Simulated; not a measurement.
Consider the hydrogenolysis of a C–F bond: `C/C(F)=C\F` + H₂ → `C/C=C\F` + H–F.

Gas-phase electronic energies from the program, PBE0-D4/def2-TZVP geometries. CCSD(T)/CBS adds triple-zeta CCSD(T) − MP2 to the extrapolated MP2 energy (def2 sets, frozen cores). This one scheme is used for every species. Double bonds are as drawn, so ΔE can hold a change between cis and trans. Functionals use def2-TZVPP. B3LYP here is the variant with VWN-RPA as its local correlation; programs differ in this.

```csv
level,ΔE (kcal/mol),difference from CCSD(T)/CBS
PBE-D4,-21.4,4.6
r2SCAN-D4,-21.4,4.6
PBE0-D4,-23.4,2.6
B3LYP-D4,-22.4,3.6
ωB97X-V,-22.1,3.9
ωB97M-V,-22.7,3.3
B2PLYP,-24.1,1.9
PBE,-21.7,4.3
r2SCAN,-21.4,4.6
PBE0,-23.7,2.3
B3LYP,-22.8,3.2
HF/def2-TZVPP,-25.6,0.4
MP2/def2-TZVPP,-26.7,-0.7
SCS-MP2/def2-TZVPP,-25.7,0.3
CCSD/def2-TZVPP,-25.8,0.2
CCSD(T)/def2-TZVPP,-25.1,0.9
HF/def2-QZVPP,-25.7,0.3
MP2/def2-QZVPP,-27.3,-1.3
SCS-MP2/def2-QZVPP,-26.4,-0.4
HF/CBS(def2),-25.7,0.3
MP2/CBS(def2),-27.6,-1.6
CCSD/CBS(def2),-26.8,-0.8
CCSD(T)/CBS,-26.0,0
```

Largest T1 diagnostic among the species: 0.012.

From PBE to PBE0 (25 % exact exchange), in def2-TZVPP and without D4, ΔE moves by −2.0 kcal/mol.

CCSD(T)/CBS has its own doubt, a few kJ/mol and more with outer-core shells, so smaller differences from it don't rank the levels.

Wall times of runs on species here (2 to 9 atoms): B97M-V/def2-TZVPP single point (3 runs), 0.15 to 6.5 s each; PBE0-D4/def2-TZVPP single point (4 runs), 0.05 to 2.6 s each; wB97X-V/def2-TZVPP single point (4 runs), 0.15 to 7.5 s each; CCSD(T)/def2-TZVPP single point (4 runs), 0.1 s to 1.7 min each. They ran on 2 threads (processor not recorded). The program was a development build.
